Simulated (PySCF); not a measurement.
## Atomic charges against the basis set

C₅H₇F.
Atom-mapped SMILES: `[F:1]/[CH:2]=[CH:3]/[CH:4]1[CH2:5][CH2:6]1` (hydrogens: H7 on C2; H8 on C3; H9 on C4; H10, H11 on C5; H12, H13 on C6)

Structure used (PBE0-D3(BJ)/def2-SVP), in Å, numbered top down from 1:
```xyz
13
C5H7F angstrom
F      3.0034    1.0268    0.3667
C      1.6980    0.7543    0.3351
C      1.2206   -0.3443   -0.2447
C     -0.2088   -0.7287   -0.3400
C     -1.2841    0.2844   -0.6542
C     -1.2177   -0.3268    0.7060
H      1.1013    1.5267    0.8313
H      1.9539   -1.0188   -0.6969
H     -0.3590   -1.7185   -0.7790
H     -0.9573    1.3214   -0.7739
H     -2.0955   -0.0124   -1.3244
H     -1.9804   -1.0571    0.9890
H     -0.8563    0.2854    1.5372
```

PBE0 throughout (PySCF), one geometry, spherical d and f functions. The structure is a single PBE0-D3(BJ)/def2-SVP conformer in the gas phase; no vibrational or solvent corrections. Atoms taken as equivalent share a column and are averaged. The first 7 of 10 kinds of atom are listed.

Mulliken charges (e):

```csv
basis,functions,F1,C2,C3,C4,C5/C6,H7,H8
STO-3G,37,-0.069,+0.011,-0.118,-0.090,-0.172,+0.078,+0.085
6-31G,68,-0.321,+0.115,-0.136,-0.257,-0.326,+0.163,+0.183
pcSseg-0,68,-0.354,+0.143,-0.224,-0.481,-0.416,+0.228,+0.248
6-31G*,98,-0.305,+0.151,-0.191,-0.197,-0.360,+0.154,+0.181
cc-pVDZ,119,-0.177,+0.148,-0.051,-0.113,-0.043,+0.019,+0.030
def2-SVP,119,-0.213,+0.145,-0.019,-0.156,-0.071,+0.032,+0.042
aug-cc-pVDZ,201,-0.491,+0.777,+0.519,+1.035,+0.794,-0.459,-0.623
"6-311+G(2d,p)",204,-0.277,+0.012,-0.048,+0.064,-0.265,+0.121,+0.116
def2-TZVP,228,-0.188,+0.049,-0.188,-0.006,-0.253,+0.110,+0.123
cc-pVTZ,278,-0.170,+0.078,-0.172,-0.050,-0.219,+0.085,+0.132
IGLO-III,280,-0.236,+0.118,-0.106,+0.015,-0.246,+0.073,+0.088
pcSseg-2,314,-0.260,+0.233,-0.091,-0.070,-0.099,+0.022,+0.034
```

IAO charges (e):

```tsv
basis	functions	F1	C2	C3	C4	C5/C6	H7	H8
STO-3G	37	-0.084	+0.011	-0.199	-0.145	-0.267	+0.118	+0.141
6-31G	68	-0.252	+0.092	-0.192	-0.140	-0.291	+0.145	+0.166
pcSseg-0	68	-0.240	+0.100	-0.198	-0.154	-0.289	+0.140	+0.165
6-31G*	98	-0.259	+0.128	-0.200	-0.132	-0.279	+0.134	+0.159
cc-pVDZ	119	-0.259	+0.126	-0.203	-0.134	-0.281	+0.137	+0.161
def2-SVP	119	-0.260	+0.128	-0.198	-0.132	-0.272	+0.133	+0.158
aug-cc-pVDZ	201	-0.275	+0.124	-0.200	-0.136	-0.290	+0.143	+0.166
6-311+G(2d,p)	204	-0.276	+0.124	-0.200	-0.137	-0.290	+0.143	+0.166
def2-TZVP	228	-0.275	+0.129	-0.202	-0.137	-0.290	+0.142	+0.165
cc-pVTZ	278	-0.272	+0.128	-0.203	-0.137	-0.291	+0.142	+0.165
IGLO-III	280	-0.277	+0.126	-0.201	-0.138	-0.291	+0.144	+0.166
pcSseg-2	314	-0.276	+0.128	-0.201	-0.137	-0.290	+0.142	+0.165
```

Hirshfeld charges (e):

| basis | functions | F1 | C2 | C3 | C4 | C5/C6 | H7 | H8 |
| --- | --- | --- | --- | --- | --- | --- | --- | --- |
| STO-3G | 37 | -0.025 | +0.027 | -0.071 | -0.011 | -0.045 | +0.024 | +0.026 |
| 6-31G | 68 | -0.100 | +0.023 | -0.067 | -0.031 | -0.080 | +0.053 | +0.053 |
| pcSseg-0 | 68 | -0.087 | +0.028 | -0.069 | -0.027 | -0.078 | +0.050 | +0.047 |
| 6-31G* | 98 | -0.088 | +0.024 | -0.072 | -0.034 | -0.081 | +0.052 | +0.051 |
| cc-pVDZ | 119 | -0.077 | +0.022 | -0.072 | -0.034 | -0.083 | +0.049 | +0.049 |
| def2-SVP | 119 | -0.084 | +0.026 | -0.071 | -0.035 | -0.084 | +0.050 | +0.050 |
| aug-cc-pVDZ | 201 | -0.095 | +0.026 | -0.072 | -0.048 | -0.092 | +0.055 | +0.056 |
| 6-311+G(2d,p) | 204 | -0.098 | +0.026 | -0.072 | -0.048 | -0.088 | +0.056 | +0.056 |
| def2-TZVP | 228 | -0.093 | +0.026 | -0.072 | -0.045 | -0.089 | +0.055 | +0.055 |
| cc-pVTZ | 278 | -0.089 | +0.025 | -0.072 | -0.042 | -0.089 | +0.053 | +0.053 |
| IGLO-III | 280 | -0.095 | +0.026 | -0.072 | -0.047 | -0.091 | +0.055 | +0.055 |
| pcSseg-2 | 314 | -0.095 | +0.027 | -0.071 | -0.046 | -0.092 | +0.055 | +0.055 |

ESP-fitted charges (e):

```
        basis  functions      F1      C2      C3      C4   C5/C6      H7      H8
       STO-3G         37  -0.075  +0.076  -0.210  -0.110  -0.231  +0.095  +0.118
        6-31G         68  -0.215  +0.132  -0.302  -0.120  -0.291  +0.149  +0.200
     pcSseg-0         68  -0.220  +0.155  -0.347  -0.146  -0.332  +0.166  +0.216
       6-31G*         98  -0.140  +0.026  -0.279  -0.090  -0.305  +0.162  +0.185
      cc-pVDZ        119  -0.146  +0.041  -0.298  -0.060  -0.271  +0.161  +0.185
     def2-SVP        119  -0.164  +0.071  -0.304  -0.066  -0.270  +0.156  +0.186
  aug-cc-pVDZ        201  -0.175  +0.057  -0.293  -0.077  -0.287  +0.166  +0.194
6-311+G(2d,p)        204  -0.171  +0.032  -0.290  -0.079  -0.296  +0.180  +0.199
    def2-TZVP        228  -0.164  +0.037  -0.294  -0.072  -0.295  +0.174  +0.195
      cc-pVTZ        278  -0.156  +0.031  -0.288  -0.066  -0.290  +0.170  +0.189
     IGLO-III        280  -0.168  +0.036  -0.283  -0.073  -0.287  +0.172  +0.191
     pcSseg-2        314  -0.177  +0.060  -0.295  -0.079  -0.290  +0.168  +0.195
```

Q: Which scheme is steadiest as the basis changes?

A: Largest range over the bases for any column: Hirshfeld 0.07 e, ESP-fitted 0.14 e, IAO 0.19 e, Mulliken 1.52 e. Hirshfeld charges move least and Mulliken charges most, counted in e. Without the minimal STO-3G basis the ranges are Hirshfeld 0.02, ESP-fitted 0.13, IAO 0.04, Mulliken 1.52 e.

Q: How much do the charges still move between the two largest bases, IGLO-III and pcSseg-2?

A: At most, over all atoms: Mulliken 0.153 e, IAO 0.002 e, Hirshfeld 0.001 e, ESP-fitted 0.024 e.

Q: What do the same runs give for the total energy, the frontier levels and the dipole moment?

A: 
| basis | energy (Eh) | HOMO (eV) | LUMO (eV) | μ (D) |
| --- | --- | --- | --- | --- |
| STO-3G | -290.4230 | -4.24 | 3.65 | 0.62 |
| 6-31G | -294.1143 | -6.59 | 0.66 | 2.05 |
| pcSseg-0 | -293.5155 | -6.90 | 0.39 | 2.00 |
| 6-31G* | -294.1833 | -6.43 | 0.81 | 1.64 |
| cc-pVDZ | -294.2071 | -6.59 | 0.55 | 1.65 |
| def2-SVP | -293.9774 | -6.69 | 0.46 | 1.72 |
| aug-cc-pVDZ | -294.2272 | -6.76 | 0.02 | 1.88 |
| 6-311+G(2d,p) | -294.2779 | -6.78 | 0.12 | 1.91 |
| def2-TZVP | -294.3050 | -6.75 | 0.26 | 1.81 |
| cc-pVTZ | -294.2953 | -6.71 | 0.33 | 1.75 |
| IGLO-III | -294.3110 | -6.77 | 0.16 | 1.86 |
| pcSseg-2 | -294.3058 | -6.78 | 0.17 | 1.87 |

The dipole is fixed by the density alone, so its range of 1.43 D shows that the density itself changes with the basis, not only its division among atoms.

Cost: 12 timed runs behind this (inputs of 13 atoms) needed 2.9 to 50 s of wall time each (median 17 s), on one thread of Arm Neoverse V1. Among them: PBE0/STO-3G NMR shielding, 2.9 s; PBE0/6-31G NMR shielding, 5.8 s; PBE0/def2-SVP NMR shielding, 9.9 s; PBE0/aug-cc-pVDZ NMR shielding, 23 s; PBE0/IGLO-III NMR shielding, 37 s; PBE0/pcSseg-2 NMR shielding, 50 s. This isn't a like-for-like benchmark. The hosts were shared, so the times are rough.
